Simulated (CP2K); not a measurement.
# C2H5Al (SMILES [CH2]1[CH2][AlH]1): IPEA1-xTB

Aim: the vertical ionisation energy of C2H5Al at IPEA1-xTB, from 2 runs. 

The results are computed with CP2K 2026.2.

3 further runs of the same task are left out: 2 that didn't finish, 1 set aside as unsound or not needed.

### 1 The structure to begin with

C2H5Al has 8 atoms, charge 0, and is taken as a singlet. As SMILES, `[CH2]1[CH2][AlH]1`. The shape comes from GFN2-xTB, which is rough for such elements, and wasn't checked as a minimum.

Bond lengths: C1–Al3 1.932 Å, C2–Al3 1.932 Å, C1–H4 1.090 Å, C1–H5 1.090 Å, C2–H6 1.090 Å, C2–H7 1.090 Å, Al3–H8 1.551 Å. Angles: C1–Al3–C2 51.2°, C1–Al3–H8 154.5°, C2–Al3–H8 154.3°, Al3–C1–H4 125.7°, Al3–C1–H5 124.5°, Al3–C2–H6 125.7°, Al3–C2–H7 124.4°, H4–C1–H5 107.6°, H6–C2–H7 107.6°. A long bond or contact: C1–C2 1.671 Å.

### 2 Energy and forces at IPEA1-xTB

gas.inp reads:

```
&GLOBAL
   PROJECT_NAME gas
   RUN_TYPE ENERGY_FORCE
   PRINT_LEVEL MEDIUM
&END GLOBAL

&FORCE_EVAL
   METHOD QUICKSTEP
   &DFT
      CHARGE 0
      MULTIPLICITY 1
      &QS
         METHOD XTB
         EPS_DEFAULT 1.0E-10
         &XTB
            GFN_TYPE TBLITE
            &TBLITE
               METHOD IPEA1
            &END TBLITE
            CHECK_ATOMIC_CHARGES F
         &END XTB
      &END QS
      # isolated system
      &POISSON
         PERIODIC NONE
         POISSON_SOLVER ANALYTIC
      &END POISSON
      # self-consistent field
      &SCF
         SCF_GUESS ATOMIC
         EPS_SCF 1.0E-06
         MAX_SCF 150
         ADDED_MOS 4
         &DIAGONALIZATION
            ALGORITHM STANDARD
         &END DIAGONALIZATION
         &MIXING
            METHOD DIRECT_P_MIXING
            ALPHA 0.4
         &END MIXING
      &END SCF
      # extra output
      &PRINT
         &MOMENTS
            PERIODIC F
            REFERENCE COM
            MAX_MOMENT 1
         &END MOMENTS
         &MO ON
            ENERGIES T
            OCCUPATION_NUMBERS T
            NDIGITS 6
            &EACH
               QS_SCF 0
            &END EACH
            ADD_LAST NUMERIC
         &END MO
         &HIRSHFELD OFF
         &END HIRSHFELD
      &END PRINT
   &END DFT
   # atoms, cell and kinds
   &SUBSYS
      # vacuum box
      &CELL
         ABC [angstrom] 10.9 11.9 11.1
         PERIODIC NONE
      &END CELL
      &COORD
         C     -0.771600     0.181250    -0.461870
         C      0.789430     0.461690     0.062720
         Al    -0.034380    -1.157910     0.719550
         H     -0.827420     0.109780    -1.548100
         H     -1.448110     0.976570    -0.148280
         H      0.871100     1.401150     0.608840
         H      1.490880     0.502120    -0.770740
         H     -0.069910    -2.474650     1.537880
      &END COORD
      &TOPOLOGY
         &CENTER_COORDINATES
         &END CENTER_COORDINATES
      &END TOPOLOGY
   &END SUBSYS
   &PRINT
      &FORCES ON
      &END FORCES
   &END PRINT
&END FORCE_EVAL
```

Command:

```sh
$ OMP_NUM_THREADS=1 cp2k.psmp -i gas.inp -o gas.out
```

Standard output:

```text
CP2K| version string:                                       CP2K version 2026.2
[...]
 GLOBAL| Method name                                                        CP2K
[...]
 GLOBAL| Run type                                                   ENERGY_FORCE
[...]
                             - Atoms:                                          8
[...]
                             - Spherical basis functions:                     29
[...]
 Number of electrons:                                                         16
[...]
  *** SCF run converged in    14 steps ***
[...]
  Fermi energy:                                                -0.26631674474274
[...]
 TB_DIPOLE| Moment [Debye]         -0.02418485      -0.74155629       0.46010138
 TB_DIPOLE| Derivative [a.u.]       0.00000000       0.00000000       0.00000000
[...]
 ENERGY| Total FORCE_EVAL ( QS ) energy [hartree]             -8.785148958050586
 FORCES| Atomic forces [hartree/bohr]
 FORCES|   Atom     x               y               z               |f|
 FORCES|      1  4.83724088E-03 -9.92016780E-03  8.33783998E-03   1.38321439E-02
 FORCES|      2 -5.46439394E-03 -1.19930779E-02  5.14261298E-03   1.41470841E-02
 FORCES|      3 -3.23399122E-04 -1.33367765E-02  8.34296549E-03   1.57346518E-02
 FORCES|      4  2.70129153E-04  2.81191913E-03 -7.89550954E-03   8.38563831E-03
 FORCES|      5 -3.33748048E-03  7.73375518E-03 -1.08798908E-06   8.42316724E-03
 FORCES|      6  4.29912522E-05  8.53993517E-03  1.03745706E-03   8.60282849E-03
 FORCES|      7  3.67418092E-03  3.35170204E-03 -6.98355907E-03   8.57342460E-03
 FORCES|      8  3.00731339E-04  1.28127107E-02 -7.98071892E-03   1.50979425E-02
 FORCES| Sum     6.10947924E-17  2.42861287E-17  6.93889390E-17
 FORCES| Total atomic force                                       9.55887785E-17
[...]
```

It took 1.1 s on 1 thread of Intel Xeon Platinum 8375C at 2.90GHz (Ice Lake), shared host; peak memory 0.19 GiB.

### 3 The doublet cation at the same level

mol.inp reads:

```
&force_eval
  method QS
  &dft
    charge 1
    multiplicity 2
    spin_polarized T
    &qs
      method XTB
      eps_default 1.0E-10
      &xtb
        gfn_type TBLITE
        &tblite
          method IPEA1
        &end tblite
        check_atomic_charges F
      &end xtb
    &end qs
    &poisson
      periodic NONE
      poisson_solver ANALYTIC
    &end poisson
    &scf
      scf_guess ATOMIC
      eps_scf 1.0E-06
      max_scf 150
      added_mos 4
      &diagonalization
        algorithm STANDARD
      &end diagonalization
      &mixing
        method DIRECT_P_MIXING
        alpha 0.4
      &end mixing
      &smear ON
        method FERMI_DIRAC
        electronic_temperature [K] 300
      &end smear
    &end scf
    # extra output
    &print
      &moments
        periodic F
        reference COM
        max_moment 1
      &end moments
      &mo ON
        energies T
        occupation_numbers T
        ndigits 6
        &each
          qs_scf 0
        &end each
        add_last NUMERIC
      &end mo
      &hirshfeld OFF
      &end hirshfeld
    &end print
  &end dft
  &subsys
    &cell
      abc [angstrom] 10.9 11.9 11.1
      periodic NONE
    &end cell
    &coord
      C     -0.771600     0.181250    -0.461870
      C      0.789430     0.461690     0.062720
      Al    -0.034380    -1.157910     0.719550
      H     -0.827420     0.109780    -1.548100
      H     -1.448110     0.976570    -0.148280
      H      0.871100     1.401150     0.608840
      H      1.490880     0.502120    -0.770740
      H     -0.069910    -2.474650     1.537880
    &end coord
    &topology
      &center_coordinates
      &end center_coordinates
    &end topology
  &end subsys
  &print
    &forces ON
    &end forces
  &end print
&end force_eval

&global
  project_name mol
  run_type ENERGY_FORCE
  print_level MEDIUM
&end global
```

Command:

```sh
$ OMP_NUM_THREADS=1 cp2k.psmp -i mol.inp -o mol.out
```

Standard output:

```text
CP2K| version string:                                       CP2K version 2026.2
[...]
 GLOBAL| Method name                                                        CP2K
[...]
 GLOBAL| Run type                                                   ENERGY_FORCE
[...]
                             - Atoms:                                          8
[...]
                             - Spherical basis functions:                     29
[...]
 Number of electrons:                                                          8
[...]
  *** SCF run converged in    13 steps ***
[...]
  Fermi energy:                                                -0.55098982221184
[...]
 TB_DIPOLE| Moment [Debye]         -0.00209752      -0.11347492       0.07001235
 TB_DIPOLE| Derivative [a.u.]       0.00000000       0.00000000       0.00000000
[...]
 ENERGY| Total FORCE_EVAL ( QS ) energy [hartree]             -8.339967316084678
 FORCES| Atomic forces [hartree/bohr]
 FORCES|   Atom     x               y               z               |f|
 FORCES|      1  5.81570922E-02  4.14753374E-02  6.72071267E-04   7.14346041E-02
 FORCES|      2 -5.63621445E-02  2.00515776E-02 -3.90743198E-02   7.14531984E-02
 FORCES|      3 -1.28267458E-03 -4.43138581E-02  2.75371476E-02   5.21886748E-02
 FORCES|      4  5.73780011E-04 -1.31354101E-02 -1.55609819E-03   1.32397003E-02
 FORCES|      5 -5.06908037E-03 -5.04446283E-03  1.06554484E-02   1.28328003E-02
 FORCES|      6 -1.07159966E-03 -4.19889714E-03  1.25525351E-02   1.32795030E-02
 FORCES|      7  4.61118742E-03 -1.19628686E-02 -1.37297053E-04   1.28215492E-02
 FORCES|      8  4.43439549E-04  1.71285818E-02 -1.06494874E-02   2.01741551E-02
 FORCES| Sum    -5.68664039E-17  9.02056208E-17  1.30104261E-16
 FORCES| Total atomic force                                       1.68219977E-16
[...]
```

Wall time 1.1 s (1 thread of Intel Xeon Platinum 8375C at 2.90GHz (Ice Lake), shared host); peak memory 0.19 GiB.

### 4 Outcome

At IPEA1-xTB:

```
                                                 quantity        value
                             singlet C2H5Al: total energy  -8.78515 Eh
singlet C2H5Al: dipole moment (from atomic charges alone)       0.87 D
                              singlet C2H5Al: HOMO energy     -9.47 eV
                              singlet C2H5Al: LUMO energy     -6.35 eV
                            singlet C2H5Al: HOMO–LUMO gap      3.11 eV
                 singlet C2H5Al: largest force on an atom   0.809 eV/Å
                             doublet cation: total energy  -8.33997 Eh
       doublet cation: HOMO energy (highest over α and β)    -15.18 eV
        doublet cation: LUMO energy (lowest over α and β)    -14.81 eV
                 doublet cation: largest force on an atom   3.674 eV/Å
       vertical ionisation energy (to the doublet cation)    12.114 eV
```

What this shows: The vertical ionisation energy comes to 12.11 eV (1169 kJ/mol). The largest force (singlet C2H5Al) is 0.81 eV/Å: the shape isn't a stationary point for this species at this level. No empirical shift is applied, and without it xTB methods put this difference several eV too high. The dipole (singlet C2H5Al) comes from point charges on the atoms alone, without atomic dipoles, so it is partial.
